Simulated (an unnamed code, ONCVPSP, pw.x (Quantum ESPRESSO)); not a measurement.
# pw.x on bcc At: one setting changed

Potential: optimised norm-conserving Vanderbilt (ONCV), ONCVPSP 4.0.1.1 (patched build), PBE; core [Kr] 4d10 4f14, reference 5s2 5p6 5d10 6s2 6p5; waves: 5s+6s: rc 1.35 bohr, ncon 5, nbas 8, qcut 10.6 1/bohr, 2 projectors; 5p+6p: rc 1.70 bohr, ncon 4, nbas 9, qcut 7.9 1/bohr, 2 projectors; 5d: rc 1.80 bohr, ncon 4, nbas 9, qcut 10.3 1/bohr, 1 projector; local part: polynomial inside 0.85 bohr (lpopt 5, dvloc0 3 Ha); core correction: Teter function, fcfact 4, rcfact 1.6.

The reference run (k-mesh 11³, cutoffs 120/480 Ry, Fermi–Dirac 0.01 Ry, mixing_beta 0.4, conv_thr 1e-9, no spin) gives -0.29 GPa at 40.611 Å³/atom, where all-electron LAPW gives -0.07 GPa. This run, with its own iteration cap, changes diagonalization to paro.

```
&control
  calculation='scf', prefix='x', pseudo_dir='./', outdir='./tmp', tstress=.true., disk_io='none'
/
&system
  ibrav=0, nat=1, ntyp=1, ecutwfc=120, ecutrho=480, nbnd=21,
  occupations='smearing', smearing='fd', degauss=0.01
/
&electrons
  conv_thr=1e-09, mixing_beta=0.4, electron_maxstep=60, diagonalization='paro'
/
ATOMIC_SPECIES
At 1.0 At.UPF
CELL_PARAMETERS angstrom
  -2.16534897 2.16534897 2.16534897
  2.16534897 -2.16534897 2.16534897
  2.16534897 2.16534897 -2.16534897
ATOMIC_POSITIONS crystal
At 0.0000 0.0000 0.0000
K_POINTS automatic
11 11 11 0 0 0
```

```bash
pw.x < At.scf.in > At.scf.out
```

Task: How does the run end?

Result: It converges in 7 iterations; the free energy moves by +0.0 meV/atom and the pressure by +0.00 GPa. The result is that of the reference run.

```
Message from routine setup:
     using ibrav=0 with symmetry is DISCOURAGED, use correct ibrav instead
     lattice parameter (alat)  =       7.0874  a.u.
     unit-cell volume          =     274.0566 (a.u.)^3
     number of electrons       =        25.00
     number of Kohn-Sham states=           21
     kinetic-energy cutoff     =     120.0000  Ry
     charge density cutoff     =     480.0000  Ry
     scf convergence threshold =      1.0E-09
     Exchange-correlation= PBE
     number of k points=    56  Fermi-Dirac smearing, width (Ry)=  0.0100
     iteration #  1     ecut=   120.00 Ry     beta= 0.40
     total energy              =    -566.02007426 Ry
     estimated scf accuracy    <       0.00088275 Ry
     iteration #  2     ecut=   120.00 Ry     beta= 0.40
     total energy              =    -566.02014918 Ry
     estimated scf accuracy    <       0.00021399 Ry
     iteration #  3     ecut=   120.00 Ry     beta= 0.40
     total energy              =    -566.02017144 Ry
     estimated scf accuracy    <       0.00001416 Ry
     iteration #  4     ecut=   120.00 Ry     beta= 0.40
     total energy              =    -566.02017312 Ry
     estimated scf accuracy    <       0.00000040 Ry
     iteration #  5     ecut=   120.00 Ry     beta= 0.40
     total energy              =    -566.02017317 Ry
     estimated scf accuracy    <       0.00000021 Ry
     iteration #  6     ecut=   120.00 Ry     beta= 0.40
     total energy              =    -566.02017321 Ry
     estimated scf accuracy    <          1.2E-09 Ry
     iteration #  7     ecut=   120.00 Ry     beta= 0.40
     the Fermi energy is     9.2119 ev
!    total energy              =    -566.02017321 Ry
     estimated scf accuracy    <          7.7E-11 Ry
     smearing contrib. (-TS)   =      -0.00762270 Ry
     The total energy is F=E-TS. E is the sum of the following terms:
     one-electron contribution =    -379.17735856 Ry
     hartree contribution      =     175.04745470 Ry
     xc contribution           =     -83.95408968 Ry
     ewald contribution        =    -277.92855697 Ry
     convergence has been achieved in   7 iterations
          total   stress  (Ry/bohr**3)                   (kbar)     P=       -2.91
     Message from routine punch:
     Nothing written, as per user request (disk_io='none')
```

The run took about 3.4 min on one core of a shared host (Neoverse-V2, 96 threads, 742 GiB, load 83).

Quantum ESPRESSO was version 7.5.
